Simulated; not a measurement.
Starting geometry of a relaxation: [CHO]+ (intended: bonds C1–O2, C1–H3), every atom displaced at random, sigma 0.20 A.

```xyz
3

C     -0.0003     0.1968     0.2694
O      0.9430    -0.0441    -0.2131
H     -0.9427    -0.1527    -0.0563
```
Charge +1, spin multiplicity 1.

Method: frozen-core CCSD(T)/def2-TZVP, restricted as run.

After 7 energy evaluations the energy has fallen by 1.22 eV and the intended bonds are there. The end point (C∞v): minimum.

Final geometry:
```xyz
3

C     -0.0048    -0.0003     0.0004
O      1.1011     0.0631    -0.0919
H     -1.0963    -0.0629     0.0915
```

Bonds are judged by distance (1.2 times the sum of covalent radii, 1.32 for bridging hydrogen, 1.5 where pieces are held stiffly; atoms across a flat four-ring of two O, N, S or halogen bridges, and doubly bridged s-block atoms, are not joined).
